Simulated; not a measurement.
CdAs2 (I4₁22, No. 98; structure not from a measured cell) was calculated with r²SCAN+SOC (plane waves, PAW).

Settings: plane-wave cutoff 560 eV, 8×8×8 k mesh, Fermi–Dirac smearing 0.01 eV, PAW data made under PBE.

Cell (relaxed with PBEsol):

```cif
data_As8Cd4
_chemical_formula_sum 'Cd4 As8'
_space_group_name_H-M_alt 'I4122'
_space_group_IT_number 98
_space_group_name_Hall 'I 4bw 2bw'
_cell_length_a 7.95175
_cell_length_b 7.95175
_cell_length_c 4.66454
_cell_angle_alpha 90.000
_cell_angle_beta 90.000
_cell_angle_gamma 90.000
loop_
_atom_site_label
_atom_site_type_symbol
_atom_site_symmetry_multiplicity
_atom_site_Wyckoff_symbol
_atom_site_fract_x
_atom_site_fract_y
_atom_site_fract_z
_atom_site_occupancy
Cd1 Cd 4 a 0.00000 0.00000 0.00000 1
As1 As 8 f 0.25000 0.05864 0.37500 1
```
(The calculation used a cell of 6 atoms; values per cell refer to that cell.)

**Question.** Predict the band gap, smallest direct gap on the k points sampled and Γ–Γ gap.

**Answer.** 
- band gap = 0.68 eV (indirect)
- smallest direct gap on the k points sampled = 1.20 eV
- Γ–Γ gap = 1.57 eV

Note: cell and atoms aren't relaxed at this level (largest force component 0.13 eV/Å, pressure 1.3 GPa).

The computed numbers hold no vibrational or temperature effects.
